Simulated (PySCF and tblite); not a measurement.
Results of a calculation; reference values are marked as such.
System: C5H8O, numbered as in [CH2:1]=[C:2]1[CH2:3][CH2:4][O:5][CH2:6]1.

Motion: inversion of the 5-membered ring (2–3–4–5–6). GFN2-xTB gives an electronic barrier of 1.6 kcal/mol.

Q: What does PBE0/pcSseg-1 + D3(BJ), IEF-PCM tetrahydrofuran give on GFN2-xTB geometries?

A: A barrier of 2.3 kcal/mol, 0.7 above the tight-binding barrier (from unrounded values) and, with GFN2-xTB thermal terms, ΔG‡(298 K) = 2.1 kcal/mol and k = 3.3×10¹¹ s⁻¹ (2 equivalent paths).

Programs: tblite and PySCF.

Time and hardware: the run behind this (14 atoms in its input) took 30 s of wall time on one thread of Arm Neoverse V1, with a peak memory of 0.81 GiB. The host was shared with other jobs.
